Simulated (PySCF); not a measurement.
# C3H6O (SMILES C1COC1): CCSD(T)/6-31G(d) (spherical functions)

Aim: the vertical singlet–triplet gap of C3H6O at CCSD(T)/6-31G* (spherical functions), from 2 runs. The job is set up through a Python script.

Program for the calculation: PySCF 2.14.0.

1 further run of the same task is left out (set aside as unsound or not needed).

## (1) Starting point

C3H6O has 10 atoms, charge 0, and is taken as a singlet. SMILES: `C1COC1`. The coordinates come from a PBE0-D4/def2-TZVP relaxation.

Bond lengths: C1–C2 1.532 Å, C2–O3 1.434 Å, C1–C4 1.532 Å, O3–C4 1.434 Å, C1–H5 1.089 Å, C1–H6 1.089 Å, C2–H7 1.095 Å, C2–H8 1.095 Å, C4–H9 1.095 Å, C4–H10 1.095 Å. Some angles: C1–C2–O3 91.9°, C2–C1–C4 84.4°, C2–O3–C4 91.7°, C1–C4–O3 91.9°, C1–C2–H7 115.7°, C1–C2–H8 115.8°, O3–C2–H7 111.7°, O3–C2–H8 111.8°, C2–C1–H5 115.3°, C2–C1–H6 115.5°.

## (2) A single-point energy at CCSD(T)/6-31G(d) (spherical functions)

job.py

```python
from pyscf import gto, cc

molecule = gto.Mole()
molecule.atom = '''
C   -0.599130   0.517750  -0.075190
C   -0.419380  -0.997090   0.061270
O    1.008280  -0.871970   0.109830
C    0.930030   0.555770   0.001820
H   -1.025190   0.851830  -1.020120
H   -1.121860   1.003500   0.747450
H   -0.819130  -1.441330   0.978800
H   -0.745780  -1.595590  -0.795340
H    1.348230   1.052830   0.883310
H    1.443940   0.924300  -0.891830
'''
molecule.basis = '6-31g*'
molecule.max_memory = 1860
molecule.verbose = 3
molecule.build()

myscf = molecule.RHF()
myscf.conv_tol = 1e-10
myscf.kernel()
if not myscf.converged:
    myscf = myscf.newton().run(myscf.mo_coeff, myscf.mo_occ)

mycc = cc.CCSD(myscf, frozen=4)
mycc.kernel()
e_t = mycc.ccsd_t()
energy = mycc.e_tot + e_t
print('E(%s) = %.9f' % ('CCSD(T)', energy))
```

On the command line:

```console
$ OMP_NUM_THREADS=1 python job.py
```

Output:

```text
converged SCF energy = -191.907537066887
E(CCSD) = -192.5025878208608  E_corr = -0.5950507539737916
CCSD(T) correction = -0.0166890242404085
E(CCSD(T)) = -192.519276845
```

Wall time 13 s (1 thread of Arm Neoverse V1, shared host); peak memory 0.27 GiB.

## (3) The triplet

job.py

```python
from pyscf import gto, cc

molecule = gto.M(
    atom=[
    ('C', (-0.599130, 0.517750, -0.075190)),
    ('C', (-0.419380, -0.997090, 0.061270)),
    ('O', (1.008280, -0.871970, 0.109830)),
    ('C', (0.930030, 0.555770, 0.001820)),
    ('H', (-1.025190, 0.851830, -1.020120)),
    ('H', (-1.121860, 1.003500, 0.747450)),
    ('H', (-0.819130, -1.441330, 0.978800)),
    ('H', (-0.745780, -1.595590, -0.795340)),
    ('H', (1.348230, 1.052830, 0.883310)),
    ('H', (1.443940, 0.924300, -0.891830)),
],
    charge=0,
    basis='6-31g*',
    max_memory=1860,
    spin=2,
    verbose=3,
)

mf = molecule.UHF()
mf.conv_tol = 1e-10
mf.kernel()
if not mf.converged:
    mf = mf.newton().run(mf.mo_coeff, mf.mo_occ)

mycc = cc.CCSD(mf, frozen=4)
mycc.kernel()
e_t = mycc.ccsd_t()
e_final = mycc.e_tot + e_t
print('E(%s) = %.9f' % ('CCSD(T)', e_final))
```

On the command line:

```console
$ OMP_NUM_THREADS=1 python job.py
```

Output:

```text
WARN: HOMO 0.138597113689276 >= LUMO -0.292712791847758

WARN: HOMO -0.0560198988931249 >= LUMO -0.06939840206888

WARN: HOMO -0.0585345976278533 >= LUMO -0.0768860765343256

converged SCF energy = -191.628076359502  <S^2> = 2.0166367  2S+1 = 3.0110707
E(UCCSD) = -192.2188561980376  E_corr = -0.590779838535245
UCCSD(T) correction = -0.0197478266351024
E(CCSD(T)) = -192.238604025
```

Wall time 90 s (1 thread of Arm Neoverse V1, shared host); peak memory 0.79 GiB.

## (4) Outcome

Level: CCSD(T)/6-31G* (spherical functions), 4 core orbitals frozen.

```
                                                           quantity          value
                                              singlet: total energy  -192.51928 Eh
                      singlet: dipole moment (Hartree–Fock density)         2.28 D
                       singlet: HOMO energy (Hartree–Fock orbitals)      -11.02 eV
                       singlet: LUMO energy (Hartree–Fock orbitals)        6.37 eV
                     singlet: HOMO–LUMO gap (Hartree–Fock orbitals)       17.40 eV
               singlet: correlation energy (4 core orbitals frozen)     -611.7 mEh
                                            singlet: (T) correction     -16.69 mEh
                                             singlet: T1 diagnostic          0.010
                                              triplet: total energy  -192.23860 Eh
                      triplet: dipole moment (Hartree–Fock density)         0.37 D
triplet: HOMO energy (Hartree–Fock orbitals) (highest over α and β)       -1.82 eV
 triplet: LUMO energy (Hartree–Fock orbitals) (lowest over α and β)        1.47 eV
               triplet: correlation energy (4 core orbitals frozen)     -610.5 mEh
                                            triplet: (T) correction     -19.75 mEh
                         triplet: ⟨S²⟩ of the reference determinant          2.017
                                             triplet: T1 diagnostic          0.026
                   vertical energy of the triplet above the singlet       7.637 eV
```

At this shape the triplet lies 7.64 eV (176 kcal/mol) above the singlet. Mulliken charges (singlet) of the mean-field density run from -0.67 on O3 to +0.19 on H5; they depend strongly on the basis. The triples (singlet) make up 2.7 % of the correlation energy. The triples (triplet) make up 3.2 % of the correlation energy.
